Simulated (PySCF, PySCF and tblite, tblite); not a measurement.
# C3H8FO+: a scan of pyramidal angle, part 3 of 4

PySCF and tblite. Atoms count from 0. The steps go on from the part before.

### Step 16. Couplings, coordinate held at -37.7: B3LYP/pcJ-1+6-31G*

What the job is given:

```
{"job": {"kind": "j", "xc": "B3LYP", "basis": {"default": "6-31G*", "H": "pcJ-1", "F": "pcJ-1"}, "nuclei": ["H", "F"], "every": 1, "pop": false}, "charge": 1, "multiplicity": 1}
C      1.235954    -0.564950    -0.090256
O      0.000787     0.041999    -0.586030
C     -0.128250     1.354912     0.045941
C     -1.107586    -0.777666    -0.141391
F     -1.092194    -0.859721     1.192587
H      1.226485    -0.665349     0.995306
H      1.348736    -1.544153    -0.556941
H      2.066917     0.067157    -0.401187
H     -0.147056     1.278170     1.133242
H     -1.046810     1.820611    -0.312542
H      0.717598     1.963309    -0.271981
H     -2.046427    -0.309265    -0.463860
H     -0.996887    -1.783777    -0.565847
```

What it wrote:

```text
coarse grid: 10392 points
cycle   1  E = -293.8560247762  dE =  7.773e-01  |g| = 5.472e-01  |ddm| = 2.711e+00
cycle   2  E = -293.8058247074  dE =  5.020e-02  |g| = 8.131e-01  |ddm| = 7.587e-01
cycle   3  E = -293.9072347635  dE = -1.014e-01  |g| = 8.776e-02  |ddm| = 4.343e-01
cycle   4  E = -293.9081892521  dE = -9.545e-04  |g| = 3.558e-02  |ddm| = 6.062e-02
cycle   5  E = -293.9083966410  dE = -2.074e-04  |g| = 1.179e-02  |ddm| = 2.540e-02
cycle   6  E = -293.9084201518  dE = -2.351e-05  |g| = 2.970e-03  |ddm| = 8.071e-03
cycle   7  E = -293.9084219602  dE = -1.808e-06  |g| = 2.557e-04  |ddm| = 2.150e-03
final grid: 99416 points
cycle   8  E = -293.8851197277  dE = -7.090e-05  |g| = 7.593e-03  |ddm| = 1.836e-02
cycle   9  E = -293.8851117709  dE =  7.957e-06  |g| = 1.015e-02  |ddm| = 1.072e-02
cycle  10  E = -293.8851322941  dE = -2.052e-05  |g| = 1.386e-03  |ddm| = 5.960e-03
cycle  11  E = -293.8851326679  dE = -3.738e-07  |g| = 2.826e-04  |ddm| = 1.084e-03
cycle  12  E = -293.8851326812  dE = -1.325e-08  |g| = 1.337e-04  |ddm| = 2.253e-04
cycle  13  E = -293.8851326834  dE = -2.261e-09  |g| = 2.272e-05  |ddm| = 6.464e-05
cycle  14  E = -293.8851326835  dE = -8.157e-11  |g| = 4.115e-06  |ddm| = 1.433e-05
converged SCF energy = -293.8851326835

Indirect spin-spin couplings (Hz)
  i      j    bonds     total        FC       PSO       DSO        SD
  4 F    5 H    4      2.122     1.509    -0.570     1.478    -0.295
  4 F    7 H    4      3.192     3.465     1.437    -1.596    -0.114
  4 F    8 H    4      2.141     1.527    -0.562     1.470    -0.294
  4 F   10 H    4      3.221     3.493     1.441    -1.600    -0.114
  4 F   11 H    2     51.331    53.733     2.223    -1.292    -3.334
  4 F   12 H    2     51.296    53.705     2.218    -1.289    -3.339
  5 H    6 H    2    -12.738   -12.124     1.765    -2.378         -
  5 H    7 H    2    -12.950   -12.332     1.822    -2.440         -
  5 H    8 H    4      0.242    -0.256    -1.330     1.829         -
  5 H    9 H    4     -0.728    -0.100     1.291    -1.920         -
  5 H   11 H    4     -1.142    -0.462     1.546    -2.227         -
  6 H    7 H    2    -16.617   -15.992     1.866    -2.492         -
  6 H    8 H    4     -0.721    -0.091     1.294    -1.923         -
  6 H    9 H    4      4.038     4.708     1.576    -2.246         -
  6 H   11 H    4     -0.503     0.116     1.289    -1.908         -
  6 H   12 H    4      0.318    -0.212    -1.271     1.801         -
  7 H   10 H    4      0.434    -0.090    -1.166     1.690         -
  7 H   11 H    4      2.001     2.689     1.578    -2.266         -
  7 H   12 H    4     -0.350     0.245     1.232    -1.826         -
  8 H    9 H    2    -12.792   -12.180     1.763    -2.375         -
  8 H   10 H    2    -12.959   -12.341     1.823    -2.440         -
  8 H   12 H    4     -1.144    -0.464     1.545    -2.224         -
  9 H   10 H    2    -16.631   -16.006     1.866    -2.490         -
  9 H   11 H    4      0.318    -0.212    -1.272     1.802         -
  9 H   12 H    4     -0.503     0.118     1.291    -1.912         -
 10 H   11 H    4     -0.354     0.238     1.229    -1.821         -
 10 H   12 H    4      1.985     2.672     1.578    -2.265         -
 11 H   12 H    2     -8.192    -7.615     1.598    -2.175         -
```

Run time: 15 s. Hardware: 1 thread of Intel Xeon Platinum 8488C, shared host; peak memory 0.75 GiB.

Key values: HOMO -15.58 eV, LUMO -4.42 eV.

### Step 17. Couplings, coordinate held at 21.5: B3LYP/pcJ-1+6-31G*

What the job is given:

```
{"job": {"kind": "j", "xc": "B3LYP", "basis": {"default": "6-31G*", "H": "pcJ-1", "F": "pcJ-1"}, "nuclei": ["H", "F"], "every": 1, "pop": false}, "charge": 1, "multiplicity": 1}
C      1.304055    -0.589142    -0.050394
O      0.001612    -0.016935     0.272660
C     -0.128052     1.424997     0.092806
C     -1.152712    -0.815389    -0.066356
F     -1.652125    -1.247289     1.095987
H      1.773868    -0.898566     0.885707
H      1.198723    -1.454572    -0.702966
H      1.933029     0.148892    -0.544336
H     -0.175575     1.881061     1.084018
H     -1.035243     1.668813    -0.457901
H      0.728704     1.822160    -0.448246
H     -1.921684    -0.212272    -0.566639
H     -0.868666    -1.691612    -0.663767
```

What it wrote:

```text
coarse grid: 10392 points
cycle   1  E = -293.8474258162  dE =  7.610e-01  |g| = 5.544e-01  |ddm| = 2.716e+00
cycle   2  E = -293.7848069896  dE =  6.262e-02  |g| = 8.711e-01  |ddm| = 8.318e-01
cycle   3  E = -293.9011281789  dE = -1.163e-01  |g| = 7.310e-02  |ddm| = 4.821e-01
cycle   4  E = -293.9017385490  dE = -6.104e-04  |g| = 3.372e-02  |ddm| = 5.162e-02
cycle   5  E = -293.9019207279  dE = -1.822e-04  |g| = 1.080e-02  |ddm| = 2.363e-02
cycle   6  E = -293.9019410148  dE = -2.029e-05  |g| = 2.660e-03  |ddm| = 7.957e-03
cycle   7  E = -293.9019425021  dE = -1.487e-06  |g| = 2.662e-04  |ddm| = 1.957e-03
final grid: 99416 points
cycle   8  E = -293.8780141253  dE = -6.155e-05  |g| = 7.291e-03  |ddm| = 1.537e-02
cycle   9  E = -293.8780089525  dE =  5.173e-06  |g| = 9.175e-03  |ddm| = 1.000e-02
cycle  10  E = -293.8780256891  dE = -1.674e-05  |g| = 1.101e-03  |ddm| = 5.382e-03
cycle  11  E = -293.8780259063  dE = -2.172e-07  |g| = 1.697e-04  |ddm| = 8.153e-04
cycle  12  E = -293.8780259112  dE = -4.857e-09  |g| = 8.477e-05  |ddm| = 1.528e-04
cycle  13  E = -293.8780259124  dE = -1.160e-09  |g| = 1.508e-05  |ddm| = 5.146e-05
cycle  14  E = -293.8780259124  dE = -3.263e-11  |g| = 4.601e-06  |ddm| = 9.848e-06
converged SCF energy = -293.8780259124

Indirect spin-spin couplings (Hz)
  i      j    bonds     total        FC       PSO       DSO        SD
  4 F    6 H    4      0.619     0.129     1.570    -0.760    -0.320
  4 F    7 H    4      1.871     2.006     1.567    -1.763     0.060
  4 F    9 H    4      0.630     0.122     1.561    -0.727    -0.326
  4 F   10 H    4      1.831     1.975     1.568    -1.764     0.052
  4 F   11 H    2     48.125    51.592     1.449    -1.319    -3.597
  4 F   12 H    2     48.043    51.515     1.440    -1.318    -3.595
  5 H    6 H    2    -14.367   -13.722     1.949    -2.594         -
  5 H    7 H    2    -14.283   -13.626     1.989    -2.645         -
  5 H    8 H    4     -0.682    -0.432     0.441    -0.692         -
  5 H    9 H    4     -0.648     0.035     1.514    -2.197         -
  5 H   10 H    4     -0.589    -0.259     0.726    -1.057         -
  5 H   11 H    4     -0.434     0.262     1.544    -2.239         -
  5 H   12 H    4     -0.518    -0.227     0.562    -0.854         -
  6 H    7 H    2    -16.056   -15.397     1.865    -2.525         -
  6 H    8 H    4     -0.695    -0.011     1.512    -2.195         -
  6 H    9 H    4      0.284     0.784     1.040    -1.540         -
  6 H   10 H    4      0.270     0.667     0.830    -1.227         -
  6 H   11 H    4      0.236     0.644     0.820    -1.228         -
  7 H    8 H    4     -0.553    -0.244     0.679    -0.988         -
  7 H    9 H    4      0.258     0.671     0.867    -1.280         -
  7 H   11 H    4      0.412     0.912     1.041    -1.541         -
  8 H    9 H    2    -14.518   -13.874     1.946    -2.590         -
  8 H   10 H    2    -14.146   -13.489     1.991    -2.648         -
  8 H   11 H    4     -0.552    -0.243     0.601    -0.909         -
  8 H   12 H    4     -0.369     0.326     1.546    -2.241         -
  9 H   10 H    2    -16.043   -15.384     1.865    -2.524         -
  9 H   12 H    4      0.208     0.626     0.842    -1.260         -
 10 H   12 H    4      0.352     0.849     1.031    -1.528         -
 11 H   12 H    2     -6.691    -6.096     1.570    -2.166         -
```

It took 15 s on 1 thread of Intel Xeon Platinum 8488C, shared host; peak memory 0.74 GiB.

In short: HOMO -15.13 eV, LUMO -4.71 eV.

### Step 18. Couplings, coordinate held at -23.8: B3LYP/pcJ-1+6-31G*

What the job is given:

```
{"job": {"kind": "j", "xc": "B3LYP", "basis": {"default": "6-31G*", "H": "pcJ-1", "F": "pcJ-1"}, "nuclei": ["H", "F"], "every": 1, "pop": false}, "charge": 1, "multiplicity": 1}
C      1.284566    -0.588083    -0.078788
O     -0.002551     0.023695    -0.356610
C     -0.132280     1.407088     0.064450
C     -1.143044    -0.802897    -0.125028
F     -1.282504    -0.992565     1.196859
H      1.422788    -0.758562     0.991543
H      1.334924    -1.534451    -0.616097
H      2.058132     0.079292    -0.455213
H     -0.161946     1.491849     1.153338
H     -1.048748     1.809712    -0.365372
H      0.720040     1.956728    -0.331634
H     -2.037654    -0.294181    -0.507153
H     -0.983966    -1.775959    -0.607435
```

What it wrote:

```text
coarse grid: 10392 points
cycle   1  E = -293.8638321499  dE =  7.695e-01  |g| = 5.425e-01  |ddm| = 2.713e+00
cycle   2  E = -293.8103780078  dE =  5.345e-02  |g| = 8.272e-01  |ddm| = 7.799e-01
cycle   3  E = -293.9144519132  dE = -1.041e-01  |g| = 7.908e-02  |ddm| = 4.447e-01
cycle   4  E = -293.9151914835  dE = -7.396e-04  |g| = 3.496e-02  |ddm| = 5.562e-02
cycle   5  E = -293.9153918047  dE = -2.003e-04  |g| = 1.042e-02  |ddm| = 2.424e-02
cycle   6  E = -293.9154103885  dE = -1.858e-05  |g| = 2.573e-03  |ddm| = 7.390e-03
cycle   7  E = -293.9154117717  dE = -1.383e-06  |g| = 2.386e-04  |ddm| = 1.888e-03
final grid: 99416 points
cycle   8  E = -293.8920329955  dE = -6.774e-05  |g| = 8.282e-03  |ddm| = 1.819e-02
cycle   9  E = -293.8920254687  dE =  7.527e-06  |g| = 1.082e-02  |ddm| = 1.104e-02
cycle  10  E = -293.8920471116  dE = -2.164e-05  |g| = 1.069e-03  |ddm| = 5.951e-03
cycle  11  E = -293.8920473113  dE = -1.997e-07  |g| = 1.835e-04  |ddm| = 7.541e-04
cycle  12  E = -293.8920473175  dE = -6.223e-09  |g| = 3.675e-05  |ddm| = 1.267e-04
cycle  13  E = -293.8920473178  dE = -2.777e-10  |g| = 1.157e-05  |ddm| = 3.153e-05
converged SCF energy = -293.8920473178

Indirect spin-spin couplings (Hz)
  i      j    bonds     total        FC       PSO       DSO        SD
  4 F    5 H    4      0.632    -0.116     0.254     0.729    -0.234
  4 F    6 H    4      1.250     0.456     1.814    -0.670    -0.350
  4 F    8 H    4      0.639    -0.104     0.253     0.722    -0.232
  4 F    9 H    4      1.275     0.471     1.800    -0.646    -0.351
  4 F   11 H    2     51.171    53.762     2.200    -1.310    -3.481
  4 F   12 H    2     51.112    53.713     2.191    -1.306    -3.486
  5 H    6 H    2    -12.894   -12.251     1.883    -2.526         -
  5 H    7 H    2    -12.757   -12.100     1.931    -2.588         -
  5 H    8 H    4      0.280     0.090    -0.596     0.787         -
  5 H    9 H    4     -1.044    -0.403     1.359    -2.001         -
  5 H   11 H    4     -1.083    -0.402     1.508    -2.189         -
  6 H    7 H    2    -16.482   -15.806     1.904    -2.580         -
  6 H    8 H    4     -1.049    -0.406     1.361    -2.004         -
  6 H    9 H    4      2.149     2.775     1.461    -2.087         -
  6 H   11 H    4     -0.431     0.136     1.176    -1.744         -
  6 H   12 H    4      0.278    -0.307    -1.386     1.971         -
  7 H   10 H    4      0.343    -0.242    -1.262     1.847         -
  7 H   11 H    4      1.273     1.910     1.466    -2.102         -
  7 H   12 H    4     -0.317     0.230     1.133    -1.681         -
  8 H    9 H    2    -12.936   -12.293     1.881    -2.524         -
  8 H   10 H    2    -12.698   -12.041     1.934    -2.591         -
  8 H   11 H    4     -0.165     0.101     0.483    -0.749         -
  8 H   12 H    4     -1.070    -0.390     1.507    -2.187         -
  9 H   10 H    2    -16.505   -15.831     1.902    -2.576         -
  9 H   11 H    4      0.276    -0.312    -1.392     1.980         -
  9 H   12 H    4     -0.431     0.139     1.183    -1.754         -
 10 H   11 H    4     -0.319     0.225     1.125    -1.668         -
 10 H   12 H    4      1.245     1.882     1.465    -2.101         -
 11 H   12 H    2     -8.069    -7.459     1.633    -2.242         -
```

Wall time 15 s (1 thread of Intel Xeon Platinum 8488C, shared host); peak memory 0.74 GiB.

In short: HOMO -15.39 eV, LUMO -4.47 eV.

### Step 19. Couplings, coordinate held at 29.1: B3LYP/pcJ-1+6-31G*

What the job is given:

```
{"job": {"kind": "j", "xc": "B3LYP", "basis": {"default": "6-31G*", "H": "pcJ-1", "F": "pcJ-1"}, "nuclei": ["H", "F"], "every": 1, "pop": false}, "charge": 1, "multiplicity": 1}
C      1.290242    -0.583463    -0.044996
O      0.006934    -0.024629     0.392653
C     -0.122630     1.406582     0.099910
C     -1.141864    -0.807499    -0.053207
F     -1.704693    -1.275352     1.063286
H      1.815718    -0.916929     0.853408
H      1.155492    -1.433798    -0.710387
H      1.893473     0.166752    -0.550714
H     -0.173055     1.924386     1.060988
H     -1.028386     1.621945    -0.463113
H      0.734499     1.775781    -0.458417
H     -1.880032    -0.182897    -0.571298
H     -0.833791    -1.664460    -0.664786
```

What it wrote:

```text
coarse grid: 10392 points
cycle   1  E = -293.8398772100  dE =  7.516e-01  |g| = 5.610e-01  |ddm| = 2.714e+00
cycle   2  E = -293.7741032031  dE =  6.577e-02  |g| = 8.857e-01  |ddm| = 8.466e-01
cycle   3  E = -293.8952112867  dE = -1.211e-01  |g| = 7.623e-02  |ddm| = 4.940e-01
cycle   4  E = -293.8958934064  dE = -6.821e-04  |g| = 3.351e-02  |ddm| = 5.324e-02
cycle   5  E = -293.8960715219  dE = -1.781e-04  |g| = 1.181e-02  |ddm| = 2.415e-02
cycle   6  E = -293.8960957282  dE = -2.421e-05  |g| = 2.893e-03  |ddm| = 8.519e-03
cycle   7  E = -293.8960974691  dE = -1.741e-06  |g| = 3.026e-04  |ddm| = 2.125e-03
final grid: 99416 points
cycle   8  E = -293.8723216066  dE = -6.154e-05  |g| = 7.637e-03  |ddm| = 1.579e-02
cycle   9  E = -293.8723142617  dE =  7.345e-06  |g| = 1.008e-02  |ddm| = 1.043e-02
cycle  10  E = -293.8723338981  dE = -1.964e-05  |g| = 1.215e-03  |ddm| = 5.798e-03
cycle  11  E = -293.8723341828  dE = -2.847e-07  |g| = 1.987e-04  |ddm| = 9.527e-04
cycle  12  E = -293.8723341889  dE = -6.138e-09  |g| = 1.232e-04  |ddm| = 1.894e-04
cycle  13  E = -293.8723341912  dE = -2.268e-09  |g| = 1.668e-05  |ddm| = 6.657e-05
cycle  14  E = -293.8723341913  dE = -4.451e-11  |g| = 4.503e-06  |ddm| = 1.154e-05
converged SCF energy = -293.8723341913

Indirect spin-spin couplings (Hz)
  i      j    bonds     total        FC       PSO       DSO        SD
  4 F    5 H    4     -0.664    -0.827     0.987    -0.592    -0.232
  4 F    7 H    4      1.842     2.100     1.479    -1.774     0.037
  4 F    8 H    4     -0.634    -0.810     1.000    -0.600    -0.224
  4 F    9 H    4      0.153    -0.198     1.440    -0.723    -0.366
  4 F   10 H    4      1.695     1.965     1.479    -1.773     0.025
  4 F   11 H    2     46.743    50.350     1.318    -1.315    -3.610
  4 F   12 H    2     46.633    50.244     1.308    -1.316    -3.603
  5 H    6 H    2    -15.180   -14.553     1.930    -2.558         -
  5 H    7 H    2    -15.140   -14.501     1.968    -2.607         -
  5 H    8 H    4     -0.674    -0.370     0.576    -0.879         -
  5 H    9 H    4     -0.712    -0.017     1.528    -2.223         -
  5 H   10 H    4     -0.667    -0.329     0.750    -1.088         -
  5 H   11 H    4     -0.468     0.232     1.543    -2.244         -
  5 H   12 H    4     -0.564    -0.272     0.570    -0.862         -
  6 H    7 H    2    -15.420   -14.767     1.856    -2.510         -
  6 H    8 H    4     -0.768    -0.072     1.524    -2.220         -
  6 H    9 H    4      0.221     0.693     0.955    -1.428         -
  6 H   10 H    4      0.200     0.573     0.775    -1.148         -
  6 H   11 H    4      0.277     0.651     0.747    -1.121         -
  7 H    8 H    4     -0.630    -0.315     0.700    -1.015         -
  7 H    9 H    4      0.192     0.585     0.819    -1.211         -
  7 H   11 H    4      0.400     0.868     0.952    -1.420         -
  8 H    9 H    2    -15.338   -14.712     1.926    -2.551         -
  8 H   10 H    2    -14.992   -14.353     1.971    -2.611         -
  8 H   11 H    4     -0.599    -0.287     0.614    -0.926         -
  8 H   12 H    4     -0.393     0.307     1.548    -2.248         -
  9 H   10 H    2    -15.406   -14.754     1.854    -2.507         -
  9 H   12 H    4      0.255     0.644     0.780    -1.170         -
 10 H   12 H    4      0.353     0.818     0.946    -1.411         -
 11 H   12 H    2     -5.596    -5.005     1.550    -2.141         -
```

It took 15 s on 1 thread of Intel Xeon Platinum 8488C, shared host; peak memory 0.75 GiB.

This run: HOMO -15.13 eV, LUMO -4.75 eV.

### Step 20. Couplings, coordinate held at 10.9: B3LYP/pcJ-1+6-31G*

What the job is given:

```
{"job": {"kind": "j", "xc": "B3LYP", "basis": {"default": "6-31G*", "H": "pcJ-1", "F": "pcJ-1"}, "nuclei": ["H", "F"], "every": 1, "pop": false}, "charge": 1, "multiplicity": 1}
C      1.315225    -0.595698    -0.059993
O     -0.001892    -0.009741     0.119441
C     -0.131488     1.436983     0.087502
C     -1.159355    -0.820790    -0.080406
F     -1.583070    -1.202315     1.132815
H      1.715926    -0.876952     0.916343
H      1.246091    -1.478994    -0.694050
H      1.976492     0.128175    -0.533729
H     -0.175536     1.812945     1.112069
H     -1.041302     1.716845    -0.442455
H      0.724832     1.870463    -0.427075
H     -1.961520    -0.241706    -0.557298
H     -0.906651    -1.722623    -0.654169
```

What it wrote:

```text
coarse grid: 10392 points
cycle   1  E = -293.8529638553  dE =  7.707e-01  |g| = 5.478e-01  |ddm| = 2.716e+00
cycle   2  E = -293.7927509333  dE =  6.021e-02  |g| = 8.589e-01  |ddm| = 8.200e-01
cycle   3  E = -293.9051062100  dE = -1.124e-01  |g| = 7.048e-02  |ddm| = 4.722e-01
cycle   4  E = -293.9056514310  dE = -5.452e-04  |g| = 3.467e-02  |ddm| = 5.079e-02
cycle   5  E = -293.9058463990  dE = -1.950e-04  |g| = 9.800e-03  |ddm| = 2.355e-02
cycle   6  E = -293.9058631736  dE = -1.677e-05  |g| = 2.463e-03  |ddm| = 7.418e-03
cycle   7  E = -293.9058644665  dE = -1.293e-06  |g| = 2.201e-04  |ddm| = 1.815e-03
final grid: 99416 points
cycle   8  E = -293.8823582302  dE = -6.314e-05  |g| = 7.342e-03  |ddm| = 1.579e-02
cycle   9  E = -293.8823535467  dE =  4.684e-06  |g| = 9.113e-03  |ddm| = 1.004e-02
cycle  10  E = -293.8823699709  dE = -1.642e-05  |g| = 1.051e-03  |ddm| = 5.335e-03
cycle  11  E = -293.8823701552  dE = -1.843e-07  |g| = 1.610e-04  |ddm| = 7.290e-04
cycle  12  E = -293.8823701598  dE = -4.627e-09  |g| = 3.996e-05  |ddm| = 1.181e-04
cycle  13  E = -293.8823701602  dE = -3.232e-10  |g| = 1.266e-05  |ddm| = 3.287e-05
converged SCF energy = -293.8823701602

Indirect spin-spin couplings (Hz)
  i      j    bonds     total        FC       PSO       DSO        SD
  4 F    5 H    4      0.876     0.471     0.841    -0.229    -0.206
  4 F    6 H    4      1.264     0.633     1.679    -0.751    -0.297
  4 F    7 H    4      1.583     1.638     1.621    -1.740     0.064
  4 F    8 H    4      0.897     0.492     0.844    -0.239    -0.201
  4 F    9 H    4      1.268     0.620     1.667    -0.716    -0.303
  4 F   10 H    4      1.547     1.606     1.626    -1.742     0.058
  4 F   11 H    2     49.751    53.079     1.589    -1.310    -3.607
  4 F   12 H    2     49.611    52.944     1.579    -1.308    -3.604
  5 H    6 H    2    -13.611   -12.956     1.958    -2.613         -
  5 H    7 H    2    -13.468   -12.801     1.997    -2.665         -
  5 H    8 H    4     -0.434    -0.259     0.255    -0.430         -
  5 H    9 H    4     -0.644     0.026     1.487    -2.157         -
  5 H   10 H    4     -0.397    -0.078     0.690    -1.008         -
  5 H   11 H    4     -0.474     0.217     1.538    -2.229         -
  5 H   12 H    4     -0.394    -0.108     0.542    -0.828         -
  6 H    7 H    2    -16.491   -15.820     1.879    -2.550         -
  6 H    8 H    4     -0.677    -0.006     1.486    -2.157         -
  6 H    9 H    4      0.453     0.986     1.148    -1.681         -
  6 H   10 H    4      0.276     0.705     0.905    -1.334         -
  6 H   12 H    4      0.165    -0.617    -1.784     2.565         -
  7 H    8 H    4     -0.368    -0.068     0.649    -0.948         -
  7 H    9 H    4      0.264     0.705     0.933    -1.374         -
  7 H   10 H    4      0.189    -0.589    -1.630     2.409         -
  7 H   11 H    4      0.472     1.008     1.153    -1.690         -
  8 H    9 H    2    -13.742   -13.087     1.954    -2.609         -
  8 H   10 H    2    -13.323   -12.655     2.000    -2.668         -
  8 H   11 H    4     -0.423    -0.121     0.580    -0.882         -
  8 H   12 H    4     -0.424     0.266     1.539    -2.229         -
  9 H   10 H    2    -16.464   -15.793     1.879    -2.550         -
  9 H   11 H    4      0.166    -0.616    -1.786     2.568         -
 10 H   12 H    4      0.421     0.956     1.148    -1.682         -
 11 H   12 H    2     -7.755    -7.153     1.594    -2.196         -
```

It took 14 s on 1 thread of Intel Xeon Platinum 8488C, shared host; peak memory 0.74 GiB.

This run: HOMO -15.07 eV, LUMO -4.67 eV.

[end of part 3 of 4]
